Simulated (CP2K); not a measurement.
# C2H3O (acetyl radical): UHF/3-21G, part 2 of 2

CP2K 2026.2. The steps go on from the part before.

**3. The quartet**

Input file run.inp:

```
&GLOBAL
    PROJECT run
    RUN_TYPE ENERGY
    PRINT_LEVEL MEDIUM
&END

&FORCE_EVAL
    METHOD Quickstep
    &DFT
        BASIS_SET_FILE_NAME ./3_21g.basis
        POTENTIAL_FILE_NAME POTENTIAL
        MULTIPLICITY 4
        UKS T
        &QS
            METHOD GAPW
            EPS_DEFAULT 1.0E-10
        &END
        &MGRID
            CUTOFF 280
            REL_CUTOFF 50
            NGRIDS 4
        &END
        &POISSON
            PERIODIC NONE
            POISSON_SOLVER MULTIPOLE
        &END
        &SCF
            SCF_GUESS ATOMIC
            EPS_SCF 1.0E-06
            MAX_SCF 40
            &OT
                MINIMIZER DIIS
                PRECONDITIONER FULL_SINGLE_INVERSE
            &END
            &OUTER_SCF
                EPS_SCF 1.0E-06
                MAX_SCF 10
            &END
        &END
        &XC
            &XC_FUNCTIONAL NONE
            &END
            &HF
                FRACTION 1
                &SCREENING
                    EPS_SCHWARZ 1.0E-10
                &END
                &MEMORY
                    MAX_MEMORY 1050
                &END
            &END
        &END
        &PRINT
            &MOMENTS
                PERIODIC F
                REFERENCE COM
                MAX_MOMENT 1
            &END
            &MO_CUBES
                NLUMO 3
                NHOMO -1
                WRITE_CUBE F
            &END
            &LOWDIN ON
            &END
            &HIRSHFELD OFF
            &END
        &END
    &END
    &SUBSYS
        &CELL
            ABC 8.7 9.4 9.3
            PERIODIC NONE
        &END
        &COORD
            SCALED T
            C    0.48933333   0.56264894   0.48563441
            C    0.49568966   0.42448936   0.56553763
            O    0.59995402   0.37108511   0.62510753
            H    0.39978161   0.62891489   0.53327957
            H    0.60021839   0.61741489   0.48819355
            H    0.45489655   0.54096809   0.37489247
        &END
        &KIND C
            BASIS_SET 3-21G
            POTENTIAL ALL
            LEBEDEV_GRID 194
            RADIAL_GRID 100
        &END
        &KIND O
            BASIS_SET 3-21G
            POTENTIAL ALL
            LEBEDEV_GRID 194
            RADIAL_GRID 100
        &END
        &KIND H
            BASIS_SET 3-21G
            POTENTIAL ALL
            LEBEDEV_GRID 194
            RADIAL_GRID 100
        &END
    &END
&END
```

Launch:

```
$ OMP_NUM_THREADS=1 cp2k.psmp -i run.inp -o run.out
```

Output:

```text
CP2K| version string:                                       CP2K version 2026.2
 CP2K| Input file name                                                   run.inp

 GLOBAL| Basis set file name                                       ./3_21g.basis
 GLOBAL| Potential file name                                           POTENTIAL
 GLOBAL| Coordinate file name                                      __STD_INPUT__
 GLOBAL| Method name                                                        CP2K
 GLOBAL| Project name                                                        run
 GLOBAL| Run type                                                         ENERGY
 GLOBAL| FFT library                                                       FFTW3
 GLOBAL| Diagonalization library                                       ScaLAPACK
 GLOBAL| Global print level                                               MEDIUM
 GLOBAL| Total number of message passing processes                             1
 GLOBAL| Number of threads for this process                                    1
 GLOBAL| CPU model name                                                  UNKNOWN

 CELL| Volume [angstrom^3]:                                           760.554000
 CELL| Vector a [angstrom]:       8.700     0.000     0.000   |a| =     8.700000
 CELL| Vector b [angstrom]:       0.000     9.400     0.000   |b| =     9.400000
 CELL| Vector c [angstrom]:       0.000     0.000     9.300   |c| =     9.300000
 CELL| Angle (b,c), alpha [degree]:                                    90.000000
 CELL| Angle (a,c), beta  [degree]:                                    90.000000
 CELL| Angle (a,b), gamma [degree]:                                    90.000000
 CELL| Numerically orthorhombic:                                             YES
 CELL| Periodicity                                                          NONE

 GENERATE|  Preliminary Number of Bonds generated:                             0
 GENERATE|  Achieved consistency in connectivity generation.

 PW_GRID| Information for grid number                                          1
 PW_GRID| Cutoff [a.u.]                                                     36.0
 PW_GRID| spherical cutoff:                                                   NO
 PW_GRID|   Bounds   1              0      49                Points:          50
 PW_GRID|   Bounds   2              0      49                Points:          50
 PW_GRID|   Bounds   3              0      49                Points:          50
 PW_GRID| Volume element (a.u.^3)  0.4106E-01     Volume (a.u.^3)      5132.4729
 PW_GRID| Grid span                                                    HALFSPACE

 DFT| Spin unrestricted (spin-polarized) Kohn-Sham calculation               UKS
 DFT| Multiplicity                                                             4
 DFT| Number of spin states                                                    2
 DFT| Charge                                                                   0
 DFT| Self-interaction correction (SIC)                                       NO
 DFT| Cutoffs: density                                              1.000000E-10
 DFT|          gradient                                             1.000000E-10
 DFT|          tau                                                  1.000000E-10
 DFT|          cutoff_smoothing_range                               0.000000E+00
 DFT| XC density smoothing                                                  NONE
 DFT| XC derivatives                                                          PW

 FUNCTIONAL| NO EXCHANGE-CORRELATION FUNCTIONAL USED.

[... 234 lines left out ...]
  Decoupling Energy:                                               0.0020483750
[... 12 lines left out ...]
  Decoupling Energy:                                               0.0017044515
[... 11 lines left out ...]
  Decoupling Energy:                                               0.0012263179
[... 11 lines left out ...]
  Decoupling Energy:                                               0.0009352305
[... 11 lines left out ...]
  Decoupling Energy:                                               0.0008140919
[... 11 lines left out ...]
  Decoupling Energy:                                               0.0006950780
[... 11 lines left out ...]
  Decoupling Energy:                                               0.0006082238
[... 21 lines left out ...]
  Exchange-correlation energy:                                  0.00000000000000
[... 25 lines left out ...]
  Decoupling Energy:                                               0.0004475496
[... 11 lines left out ...]
  Decoupling Energy:                                               0.0000504946
[... 11 lines left out ...]
  Decoupling Energy:                                               0.0000463414
[... 11 lines left out ...]
  Decoupling Energy:                                               0.0000569511
[... 11 lines left out ...]
  Decoupling Energy:                                               0.0000600307
[... 11 lines left out ...]
  Decoupling Energy:                                               0.0000601595
[... 11 lines left out ...]
  Decoupling Energy:                                               0.0000599782
[... 20 lines left out ...]
  Hartree-Fock Exchange energy:                               -19.72419952312198
[... 26 lines left out ...]
  Decoupling Energy:                                               0.0000600719
[... 11 lines left out ...]
  Decoupling Energy:                                               0.0000607915
[... 11 lines left out ...]
  Decoupling Energy:                                               0.0000629481
[... 11 lines left out ...]
  Decoupling Energy:                                               0.0000695088
[... 11 lines left out ...]
  Decoupling Energy:                                               0.0000741713
[... 11 lines left out ...]
  Decoupling Energy:                                               0.0000740016
[... 11 lines left out ...]
  Decoupling Energy:                                               0.0000741890
[... 23 lines left out ...]
  Total energy:                                              -151.26702355899320
[... 23 lines left out ...]
  Decoupling Energy:                                               0.0000746183
[... 11 lines left out ...]
  Decoupling Energy:                                               0.0000748876
[... 11 lines left out ...]
  Decoupling Energy:                                               0.0000750316
[... 11 lines left out ...]
  Decoupling Energy:                                               0.0000752672
[... 11 lines left out ...]
  Decoupling Energy:                                               0.0000754035
[... 11 lines left out ...]
  Decoupling Energy:                                               0.0000754029
[... 11 lines left out ...]
  Decoupling Energy:                                               0.0000753801
[... 23 lines left out ...]
  outer SCF iter =    4 RMS gradient =   0.82E-05 energy =       -151.2671706401
[... 23 lines left out ...]
  Decoupling Energy:                                               0.0000753826
[... 11 lines left out ...]
  Decoupling Energy:                                               0.0000753872
[... 11 lines left out ...]
  Decoupling Energy:                                               0.0000753901
[... 11 lines left out ...]
  Decoupling Energy:                                               0.0000753915
[... 11 lines left out ...]
  Decoupling Energy:                                               0.0000753926
[... 11 lines left out ...]
  Decoupling Energy:                                               0.0000753938
[... 23 lines left out ...]
  Core Hamiltonian energy:                                    -18.57192328236997
[... 23 lines left out ...]
  Step     Update method      Time    Convergence         Total energy    Change
[... 11 lines left out ...]
  Decoupling Energy:                                               0.0000753949
[... 2 lines left out ...]
  *** SCF run converged in     6 steps ***

  Electronic density on regular grids:        -16.9205338259        6.0794661741
  Core density on regular grids:                3.0000000004      -19.9999999996
  Hard and soft densities (Lebedev):          -26.4850693731      -20.4056049448
  Total Rho_soft + Rho1_hard - Rho1_soft      -22.9999982542
  Total charge density (r-space):             -19.9999982538
  Total Rho_soft + Rho0_soft (g-space):         0.0000016985

  Overlap energy of the core charge distribution:               0.00000708309009
  Self energy of the core charge distribution:               -135.36703534257913
  Core Hamiltonian energy:                                    -18.57192429059789
  Hartree energy:                                              45.67391056624199
  Exchange-correlation energy:                                  0.00000000000000
  Hartree-Fock Exchange energy:                               -19.72046154779401

  GAPW| Exc from hard and soft atomic rho1:                     0.00000000000000
  GAPW| local Eh = 1 center integrals:                        -23.28166720805845

  Total energy:                                              -151.26717073969741

  outer SCF iter =    6 RMS gradient =   0.98E-06 energy =       -151.2671707397
  outer SCF loop converged in   6 iterations or  206 steps

  Integrated spin density:                                          2.9999967520
  Integrated absolute spin density:                                 3.0513276437
  Ideal and single determinant S**2 :                    3.750000       3.759510

 !-----------------------------------------------------------------------------!
                     Mulliken Population Analysis

 #  Atom  Element  Kind  Atomic population (alpha,beta) Net charge  Spin moment
       1     C        1         3.265215     3.416907    -0.682122    -0.151692
       2     C        1         3.776671     1.909518     0.313810     1.867153
       3     O        2         4.724321     3.597821    -0.322142     1.126499
       4     H        3         0.409334     0.358407     0.232259     0.050927
       5     H        3         0.414443     0.359370     0.226187     0.055074
       6     H        3         0.410015     0.357977     0.232008     0.052038
 # Total charge and spin       13.000000    10.000000     0.000000     3.000000

 !-----------------------------------------------------------------------------!

 LOWDIN POPULATION ANALYSIS

 #  Atom  Element  Kind  Atomic population (alpha,beta) Net charge  Spin moment
       1     C        1         3.131265     3.164811    -0.296076    -0.033546
       2     C        1         3.891435     2.161194    -0.052629     1.730241
       3     O        2         4.572942     3.399272     0.027786     1.173670
       4     H        3         0.468218     0.425787     0.105995     0.042432
       5     H        3         0.467071     0.423347     0.109582     0.043725
       6     H        3         0.469068     0.425590     0.105343     0.043478
 # Total charge and spin       13.000000    10.000000     0.000000     3.000000

 ELECTRIC/MAGNETIC MOMENTS
  Reference Point [Bohr]              8.74504511      8.08629889      9.81275570
  Charges
    Electronic=    -23.00000000    Core=    23.00000000    Total=     0.00000000
  Dipoles are based on the traditional operator.
  Dipole moment [Debye]
    X= -0.5025960E+00 Y=  0.9427022E+00 Z= -0.6802827E+00  Total=      1.2665207

  Eigenvalues of the occupied subspace spin            1
 ---------------------------------------------
     -20.55445221    -11.22966382    -11.18375679     -1.55602410
      -1.02766534     -0.82101275     -0.76571484     -0.72310365
      -0.65933548     -0.57786015     -0.57441345     -0.39255947
      -0.28742489
 Fermi Energy [eV] :   -7.821229

  Eigenvalues of the occupied subspace spin            2
 ---------------------------------------------
     -20.50556184    -11.18362257    -11.18310794     -1.37658585
      -0.98397260     -0.69326091     -0.58757751     -0.58592327
      -0.57249130     -0.52297844
 Fermi Energy [eV] :  -14.230967

  Using OT eigensolver for additional unoccupied orbitals spin            1
  Lowest Eigenvalues of the unoccupied subspace spin            1
 -----------------------------------------------------
 OT| Eigensolver reached convergence in 53 iterations
       0.29084166      0.31961452      0.33583458

  Using OT eigensolver for additional unoccupied orbitals spin            2
  Lowest Eigenvalues of the unoccupied subspace spin            2
 -----------------------------------------------------
 OT| Eigensolver reached convergence in 61 iterations
       0.00658849      0.23669301      0.25106992

 HOMO - LUMO gap [eV] :   15.735433
 HOMO - LUMO gap [eV] :   14.410249

 ENERGY| Total FORCE_EVAL ( QS ) energy [hartree]           -151.267170739697406

 MEMORY| Estimated peak process memory [MiB]                                 452

 -------------------------------------------------------------------------------
 ----                             MULTIGRID INFO                            ----
 -------------------------------------------------------------------------------
 count for grid        1:           1591          cutoff [a.u.]          140.00
 count for grid        2:            296          cutoff [a.u.]           46.67
 count for grid        3:            112          cutoff [a.u.]           15.56
 count for grid        4:             12          cutoff [a.u.]            5.19
 total gridlevel count  :           2011

 -------------------------------------------------------------------------------
 -                                                                             -
 -                                T I M I N G                                  -
 -                                                                             -
 -------------------------------------------------------------------------------
 SUBROUTINE                       CALLS  ASD         SELF TIME        TOTAL TIME
                                MAXIMUM       AVERAGE  MAXIMUM  AVERAGE  MAXIMUM
 CP2K                                 1  1.0    0.015    0.015   96.784   96.784
 qs_energies                          1  2.0    0.000    0.000   96.433   96.433
 scf_env_do_scf                       1  3.0    0.001    0.001   95.449   95.449
 scf_env_do_scf_inner_loop          206  4.0    0.048    0.048   93.400   93.400
 fft_wrap_pw1pw2                   4131  9.3    0.057    0.057   71.062   71.062
 fft_wrap_pw1pw2_140               1653 10.1    0.287    0.287   64.004   64.004
 qs_ks_update_qs_env                212  5.0    0.002    0.002   52.490   52.490
 rebuild_ks_matrix                  206  6.0    0.001    0.001   52.475   52.475
 qs_ks_build_kohn_sham_matrix       206  7.0    0.032    0.032   52.474   52.474
 fft3d_s                           4132 11.3   43.905   43.905   43.921   43.921
 qs_rho_update_rho_low              207  5.0    0.003    0.003   39.555   39.555
 calculate_rho_elec                 414  6.0    1.131    1.131   39.488   39.488
 density_rs2pw                      414  7.0    0.019    0.019   36.544   36.544
 sum_up_and_integrate               206  8.0    0.002    0.002   23.941   23.941
 integrate_v_rspace                 412  9.0    0.015    0.015   23.939   23.939
 -------------------------------------------------------------------------------

 -------------------------------------------------------------------------------
```

Wall time 97 s (1 thread of Arm Neoverse N1, shared host); peak memory 0.44 GiB.

**4. Results**

What follows sums up all 2 parts.

Level: UHF/3-21G.

| quantity | value |
| --- | --- |
| doublet: total energy | -151.43839 Eh |
| doublet: dipole moment | 2.91 D |
| doublet: HOMO energy (highest over α and β) | -9.50 eV |
| doublet: LUMO energy (lowest over α and β) | 3.85 eV |
| doublet: ⟨S²⟩ | 0.767 |
| quartet: total energy | -151.26717 Eh |
| quartet: dipole moment | 1.27 D |
| quartet: HOMO energy (highest over α and β) | -7.82 eV |
| quartet: LUMO energy (lowest over α and β) | 0.18 eV |
| quartet: ⟨S²⟩ | 3.760 |
| vertical energy of the quartet above the doublet | 4.659 eV |

In words: At this shape the quartet lies 4.66 eV (450 kJ/mol) above the doublet.
